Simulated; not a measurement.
The C1–S2 bond of CH4S (SMILES CS) is stretched (multiplicity 1, the rest rigid).
Geometry at rest (charge 0, multiplicity 1):
```csv
atom,x (Å),y (Å),z (Å)
C,-1.0696,-0.4350,0.0783
S,0.5851,0.3188,-0.0544
H,-1.2140,-0.9036,1.0494
H,-1.7831,0.3805,-0.0271
H,-1.2409,-1.1556,-0.7185
H,1.2940,-0.8118,0.0960
```

Correlated levels freeze the cores.

Programs: an electronic-structure code with Gaussian orbitals.

FIC-MRCISD+Q on CASSCF(4,3)/cc-pV(T+d)Z, total energies (hartree):

```
R (Å)       CASSCF       MRCISD  weight c² of the reference
-----  -----------  -----------  --------------------------
1.823  -437.774980  -438.121036                     0.88999
3.190  -437.675722  -438.006538                     0.88868
5.834  -437.663928  -437.992157                     0.88950
```

Problem. Add the Davidson correction (E_MRCISD − E_CASSCF)(1 − c²)/c² and give the energies above the first point at the three levels.

Solution. 
Corrections (hartree): -0.042776, -0.041441, -0.040773. Above the first point (kcal/mol):
- R = 3.190 Å: CASSCF 62.3, MRCISD 71.8, with the correction 72.7
- R = 5.834 Å: CASSCF 69.7, MRCISD 80.9, with the correction 82.1

Doubts at one or more of the structures used: active orbitals that take no part (FIC-MRCISD+Q on CASSCF(4,3)/cc-pV(T+d)Z).
